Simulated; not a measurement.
**Si in the β-tin structure (I4₁/amd), relaxed without applied pressure: lattice parameters by level of theory**

```csv
level (code),lattice constant a (Å),lattice parameter c (Å)
PBE,4.810,…
PBEsol,…,…
PBE-D3(BJ),4.758,…
r²SCAN,4.776,2.680
HSE06,4.729,2.717
```

Problem. Complete the blanks.

Solution. 
- PBE, lattice parameter c (Å): 2.658
- PBEsol, lattice constant a (Å): 4.783
- PBEsol, lattice parameter c (Å): 2.627
- PBE-D3(BJ), lattice parameter c (Å): 2.609

Caveats: hybrids on metals are sensitive to the k mesh and can open a false gap (HSE06, run here on a 10×10×10 mesh against 16×16×16 for the other levels). The program's density-functional and Hartree–Fock values are scalar-relativistic unless marked +SOC, with PAW data made under PBE.

β-tin silicon is a high-pressure phase. Without pressure it is not the ground state, which is the diamond structure, and the cells here were relaxed from a built β-tin model that kept its symmetry.
